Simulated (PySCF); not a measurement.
**One shape, several levels: C2H6Si (SMILES C[Si]C)**

We compute a comparison of 5 runs (HF/STO-3G, HF/3-21G, B3LYP/6-31G*, PBE0/def2-SVP, B3LYP/6-311G**) of C2H6Si. The job is set up through a Python script.

Program for the calculation: PySCF 2.14.0.

## 1. The structure to begin with

The species is C2H6Si (9 atoms), meant as a singlet with charge 0. As SMILES, `C[Si]C`. Geometry: relaxed at PBE0-D4/def2-TZVP.

Bond lengths: C1–Si2 1.896 Å, Si2–C3 1.896 Å, C1–H4 1.102 Å, C1–H5 1.091 Å, C1–H6 1.095 Å, C3–H7 1.095 Å, C3–H8 1.091 Å, C3–H9 1.102 Å. Some angles: C1–Si2–C3 97.8°, Si2–C1–H4 105.3°, Si2–C1–H5 113.7°, Si2–C1–H6 114.0°, Si2–C3–H7 113.9°, Si2–C3–H8 113.7°, Si2–C3–H9 105.3°, H4–C1–H5 107.1°, H4–C1–H6 106.4°, H5–C1–H6 109.8°.

## 2. Energy and forces at HF/STO-3G (run 1)

File run.py:

```python
import pyscf.grad
from pyscf import gto, scf

mol = gto.Mole()
mol.atom = '''
C       -0.527400       1.047300      -0.805300
Si       0.896800      -0.199700      -0.912800
C        0.601900      -1.069400       0.746000
H       -1.430700       0.480400      -1.082200
H       -0.439700       1.875000      -1.511000
H       -0.703500       1.436700       0.202600
H       -0.455600      -1.193000       1.001000
H        1.117900      -2.026600       0.837300
H        1.028800      -0.397000       1.507100
'''
mol.max_memory = 1860
mol.basis = 'sto-3g'
mol.charge = 0
mol.verbose = 3
mol.build()

mf = scf.RHF(mol)
mf.conv_tol = 1e-10
mf.kernel()
if not mf.converged:
    mf = mf.newton().run(mf.mo_coeff, mf.mo_occ)

e_final = mf.e_tot
print('E(%s) = %.9f' % ('HF', e_final))
grad = mf.Gradients().kernel()
dip = mf.dip_moment()
pop, q = mf.mulliken_pop()
```

Command:

```bash
OMP_NUM_THREADS=1 python run.py
```

What it wrote:

```text
converged SCF energy = -363.86410608478
E(HF) = -363.864106085
--------------- RHF gradients ---------------
         x                y                z
0 C     0.0111402034     0.0100631620    -0.0044245409
1 Si    -0.0042170276     0.0009034346     0.0042772413
2 C     0.0019351797    -0.0127856112    -0.0086381435
3 H    -0.0079440691    -0.0102058051    -0.0029542080
4 H     0.0001489446     0.0051517202    -0.0073619881
5 H    -0.0017539719     0.0001515226     0.0109181746
6 H    -0.0106455246     0.0025094317     0.0017331033
7 H     0.0060987673    -0.0065448905     0.0009303210
8 H     0.0052374982     0.0107570356     0.0055200403
----------------------------------------------
Dipole moment(X, Y, Z, Debye):  0.09455, -0.02095, -0.09774
 ** Mulliken pop  **
pop of  0 C 1s            1.99231
pop of  0 C 2s            1.24758
pop of  0 C 2px           1.11175
pop of  0 C 2py           1.05260
pop of  0 C 2pz           0.98902
pop of  1 Si 1s           1.99986
pop of  1 Si 2s           1.99527
pop of  1 Si 3s           1.73181
pop of  1 Si 2px          1.96279
pop of  1 Si 2py          1.95824
pop of  1 Si 2pz          1.96515
pop of  1 Si 3px          0.63453
pop of  1 Si 3py          0.44350
pop of  1 Si 3pz          0.73543
pop of  2 C 1s            1.99231
pop of  2 C 2s            1.24755
pop of  2 C 2px           0.98956
pop of  2 C 2py           1.01551
pop of  2 C 2pz           1.14834
pop of  3 H 1s            0.96747
pop of  4 H 1s            0.96372
pop of  5 H 1s            0.96229
pop of  6 H 1s            0.96230
pop of  7 H 1s            0.96374
pop of  8 H 1s            0.96739
 ** Mulliken atomic charges  **
charge of    0C =     -0.39326
charge of    1Si =      0.57342
charge of    2C =     -0.39326
charge of    3H =      0.03253
charge of    4H =      0.03628
charge of    5H =      0.03771
charge of    6H =      0.03770
charge of    7H =      0.03626
charge of    8H =      0.03261
```

Run time: 1.6 s. Hardware: 1 thread of Arm Neoverse N1, shared host; peak memory 0.12 GiB.

## 3. Energy and forces at HF/3-21G (run 2)

File job.py:

```python
import pyscf.grad
from pyscf import gto

system = gto.M(
    atom='''
C   -0.527400   1.047300  -0.805300
Si   0.896800  -0.199700  -0.912800
C    0.601900  -1.069400   0.746000
H   -1.430700   0.480400  -1.082200
H   -0.439700   1.875000  -1.511000
H   -0.703500   1.436700   0.202600
H   -0.455600  -1.193000   1.001000
H    1.117900  -2.026600   0.837300
H    1.028800  -0.397000   1.507100
''',
    spin=0,
    verbose=4,
    basis='3-21g',
    max_memory=1860,
)

mf = system.RHF()
mf.conv_tol = 1e-10
mf.kernel()
if not mf.converged:
    mf = mf.newton().run(mf.mo_coeff, mf.mo_occ)

etot = mf.e_tot
print('E = %.10f Eh' % etot)
grad = mf.Gradients().kernel()
mf.analyze()
```

Command:

```bash
OMP_NUM_THREADS=1 python job.py
```

What it wrote:

```text
PySCF version 2.14.0

[... 78 lines left out ...]
Two-electron Energy =                  234.528664118674527
[... 10 lines left out ...]
MO #7   energy= -4.18700497532687  occ= 2
[... 8 lines left out ...]
MO #16  energy= -0.29938819284207  occ= 2
[... 8 lines left out ...]
MO #25  energy= 0.371574109273334  occ= 0
[... 8 lines left out ...]
MO #34  energy= 1.08926813470294   occ= 0
[... 8 lines left out ...]
MO #43  energy= 2.00830346729021   occ= 0
[... 55 lines left out ...]
Dipole moment(X, Y, Z, Debye): -0.98905,  0.21709,  1.01548
```

Wall time 1.8 s (1 thread of Arm Neoverse N1, shared host); peak memory 0.12 GiB.

## 4. Energy and gradient at B3LYP/6-31G(d) (Cartesian functions) (run 3)

File start.xyz:

```xyz
9

C     -0.527400     1.047300    -0.805300
Si     0.896800    -0.199700    -0.912800
C      0.601900    -1.069400     0.746000
H     -1.430700     0.480400    -1.082200
H     -0.439700     1.875000    -1.511000
H     -0.703500     1.436700     0.202600
H     -0.455600    -1.193000     1.001000
H      1.117900    -2.026600     0.837300
H      1.028800    -0.397000     1.507100
```

File input.py:

```python
import pyscf.grad
from pyscf import gto, dft

molecule = gto.M(
    atom='start.xyz',
    cart=True,
    max_memory=1860,
    spin=0,
    basis='6-31g*',
    charge=0,
    verbose=3,
)

myscf = dft.RKS(molecule)
myscf.xc = 'b3lyp'
myscf.grids.level = 5
myscf.conv_tol = 1e-10
myscf.kernel()
if not myscf.converged:
    myscf = myscf.newton().run(myscf.mo_coeff, myscf.mo_occ)

energy = myscf.e_tot
print('E = %.10f Eh' % energy)
grad = myscf.Gradients().kernel()
dip = myscf.dip_moment()
pop, q = myscf.mulliken_pop()
```

Command:

```bash
OMP_NUM_THREADS=1 python input.py
```

What it wrote:

```text
converged SCF energy = -369.269669894056
[... 9 lines left out ...]
Dipole moment(X, Y, Z, Debye): -1.06050,  0.23279,  1.08866
[... 71 lines left out ...]
charge of    8H =      0.16438
```

Wall time 23 s (1 thread of Arm Neoverse N1, shared host); peak memory 0.61 GiB.

Run 4 isn't shown in full; the table further down has it.

## 5. Energy and gradient at B3LYP/6-311G(d,p) (run 5)

File input.py:

```python
from pyscf import gto, dft

mol = gto.Mole()
mol.atom = '''
C   -0.527400   1.047300  -0.805300
Si   0.896800  -0.199700  -0.912800
C    0.601900  -1.069400   0.746000
H   -1.430700   0.480400  -1.082200
H   -0.439700   1.875000  -1.511000
H   -0.703500   1.436700   0.202600
H   -0.455600  -1.193000   1.001000
H    1.117900  -2.026600   0.837300
H    1.028800  -0.397000   1.507100
'''
mol.verbose = 4
mol.max_memory = 1860
mol.basis = '6-311g**'
mol.build()

mf = dft.RKS(mol)
mf.xc = 'b3lyp'
mf.grids.level = 5
mf.conv_tol = 1e-10
mf.kernel()
if not mf.converged:
    mf = mf.newton().run(mf.mo_coeff, mf.mo_occ)

etot = mf.e_tot
print('E(%s) = %.9f' % ('B3LYP', etot))
grad = mf.nuc_grad_method().kernel()
mf.analyze()
```

Command:

```bash
OMP_NUM_THREADS=1 python input.py
```

What it wrote:

```text
PySCF version 2.14.0

[... 105 lines left out ...]
MO #8   energy= -0.713592490487171 occ= 2
[... 17 lines left out ...]
MO #26  energy= 0.199610892649806  occ= 0
[... 17 lines left out ...]
MO #44  energy= 0.702271417100841  occ= 0
[... 17 lines left out ...]
MO #62  energy= 1.60658876189851   occ= 0
[... 17 lines left out ...]
MO #80  energy= 2.49883290683663   occ= 0
[... 17 lines left out ...]
MO #98  energy= 140.823098371359   occ= 0
[... 110 lines left out ...]
Dipole moment(X, Y, Z, Debye): -0.88322,  0.19396,  0.90664
```

It took 42 s on 1 thread of Arm Neoverse N1, shared host; peak memory 0.99 GiB.

## 6. The series

```
run                               level  Cartesian functions  integration grid  energy (Eh)  dipole moment (D)  HOMO energy (eV)  LUMO energy (eV)  wall time
  1                           HF/STO-3G                   no                 –  -363.864106               0.14             -5.83              6.33      1.6 s
  2                            HF/3-21G                   no                 –  -366.164046               1.43             -8.15              1.28      1.8 s
  3  B3LYP/6-31G* (Cartesian functions)                  yes                 5  -369.269670               1.54             -5.57             -2.10       23 s
  4                       PBE0/def2-SVP                   no                 5  -368.889808               1.48             -5.88             -2.00       28 s
  5                      B3LYP/6-311G**                   no                 5  -369.321609               1.28             -5.75             -2.26       42 s
```

## 7. Outcome

| quantity | value |
| --- | --- |
| run 5: total energy | -369.32161 Eh |
| run 5: dipole moment | 1.28 D |
| run 5: HOMO energy | -5.75 eV |
| run 5: LUMO energy | -2.26 eV |
| run 5: HOMO–LUMO gap | 3.49 eV |
| run 5: largest force on an atom | 0.384 eV/Å |

**Reading.** The dipole moment (its size) runs from 0.14 D (HF/STO-3G) to 1.54 D (B3LYP/6-31G*). The two ends differ in method and basis. The two dipoles point in opposite directions. The HOMO–LUMO gap runs from 3.47 eV (B3LYP/6-31G*) to 12.16 eV (HF/STO-3G). Totals of different functionals can't be ranked against each other. In run 1 the basis is minimal, so the values are rough. All runs together took 96 s, the longest 42 s.
